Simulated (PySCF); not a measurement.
Species: difluorocyanomethyl, C2F2N (doublet state).
Bonds: N1–C2 (triple), C2–C3, C3–F4, C3–F5.

The species is `N#C[C](F)F` (difluorocyanomethyl).

Theory: PySCF 2.14.0, UKS B3LYP, IGLO-III on C F N, non-relativistic, mean-field spin-orbit, GIAO. Isolated species at its PBE0-D3(BJ)/def2-SVP geometry, gas phase. No stability test was run, so a lower SCF solution isn't excluded.

**Question.** Give the principal g shifts and their parts.

**Answer.** 
```
                    Δg (ppm)     1     2     3
relativistic mass correction  -258  -258  -258
            gauge correction   -20    52    51
   orbital Zeeman/spin–orbit   -65  1901  3361
                       total  -343  1695  3154
```

So g = 2.00198, 2.00401, 2.00547 and g_iso = 2.00382; the tensor is rhombic: the two nearest values differ by 42 % of g3 − g1. Axes: g1 is normal to the molecular plane and g2 points within 1° of the N1–C2 bond.

**Question.** Average each term over the three axes. Which is largest in size?

**Answer.** The orbital-Zeeman/spin–orbit term 1732, the mass correction -258 and the gauge correction 28 ppm, for a total of 1502 ppm. The orbital-Zeeman/spin–orbit term is the largest in size. The mass correction is the same along every axis, so the anisotropy comes from the other two: their spans along these axes are 72 (gauge) and 3426 ppm (orbital Zeeman/spin–orbit).

**Question.** What are the electron Larmor frequencies g μB B/h along the three axes at 3350 mT?

**Answer.** 93.8675, 93.9630, 94.0315 GHz for g1, g2 and g3, a range of 164.0 MHz.

**Question.** In a frozen sample, at which fields do the three g values resonate at 9.5, 34, 94 and 263 GHz (hyperfine left aside), and which band first spreads them over more than twice a line width of 0.3 mT?

**Answer.** 
| band | GHz | B(g3) mT | B(g2) mT | B(g1) mT | spread mT |
| --- | --- | --- | --- | --- | --- |
| X | 9.5 | 338.45 | 338.70 | 339.04 | 0.59 |
| Q | 34.0 | 1211.30 | 1212.18 | 1213.41 | 2.12 |
| W | 94.0 | 3348.88 | 3351.32 | 3354.73 | 5.85 |
| J | 263.0 | 9369.73 | 9376.56 | 9386.10 | 16.37 |

The spread grows in proportion to the frequency. Q band is the first where it exceeds 0.6 mT.

Largest spin populations (Mulliken): C3 (+0.74), N1 (+0.41) and C2 (-0.22). The positive populations add up to 1.22 and the negative ones to -0.22, together 2S = 1. The angles at C3 add up to 360.0°, so it is planar.

The HOMO–LUMO gaps are 5.57 eV among the α and 6.87 eV among the β orbitals.

Run time: the PySCF run behind this (5 atoms in its input) took 9.4 s (wall time) on one thread (processor not recorded).
